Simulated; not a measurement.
# H₂SO (triplet): inputs that go wrong at distance O1–H3 along a hydrogen transfer = 1.144 Å

1 input is run for H₂SO (triplet) as typed; the log has to tell whether the result can be used and what must change.

Computed with an electronic-structure code, Gaussian basis. Level: the settings change from run to run.

### 1 What is computed

The geometry derives from fragments relaxed apart (PBE0/def2-TZVP) and kept rigid, so it is no stationary point. A hydrogen atom is moved between rigid fragments.

4 atoms, charge 0, spin multiplicity 3.

Atoms are counted from 1 here; the program's logs count them from 0.

Bond lengths: O1–H2 0.960 Å, O1–H3 1.144 Å, H3–S4 1.518 Å. Angles: H2–O1–H3 105.1°, O1–H3–S4 180.0°.

### 2 Attempt 1

File in.yaml:

```yaml
crystal:
  periodic: [false, false, false]
  atoms:
    - {symbol: O, position_ang: [-0.889173, -0.231644, 0.000000]}
    - {symbol: H, position_ang: [-1.138482, 0.694932, 0.000000]}
    - {symbol: H, position_ang: [0.254827, -0.231644, 0.000000]}
    - {symbol: S, position_ang: [1.772827, -0.231644, 0.000000]}
basis:
  gaussian: {orbitals: 6-31G}
magnetization: {spin_polarized: false, initial_magnetization: 2}
correlation: {method: fic_mrcisd_q, electrons: outside_noble_gas, active_space: {window: {electrons: 4, orbitals: 4}, places: [1, 2]}}
```

Started as:

```bash
$ dft run in.yaml --threads 1 --pin off --events-out ev --progress --plain --max-ram 2393MiB
```

The program printed:

```text
Error: invalid value for `correlation.active_space`: name one of window, places and ras
```

Wall time 0.03 s (1 thread of Arm Neoverse V2, shared host).

What is wrong: The run was refused. The active space is defined twice. Cure: keep one definition.

### 3 Summary

```
attempt                level    ended                              cause    time
      1  MRCISD+Q(4,4)/6-31G  refused  the active space is defined twice  0.03 s
```

1 refused.
